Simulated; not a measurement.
Input:

Input:
```yaml
crystal:
  periodic: [false, false, false]
  atoms:
    - {symbol: Na, position_ang: [-0.00000000, -0.00000000, -2.00393830]}
    - {symbol: Na, position_ang: [0.00000000, 0.00000000, 2.00393830]}
basis:
  gaussian:
    orbitals: def2-TZVPD
hamiltonian:
  xc: {name: PBE0}
total_charge: 1
magnetization: {spin_polarized: true, initial_magnetization: 1}
output: {forces: true}
```

What final total energy does it print?

-324.19422 Eh (PBE0/def2-TZVPD). The basis has 70 functions.
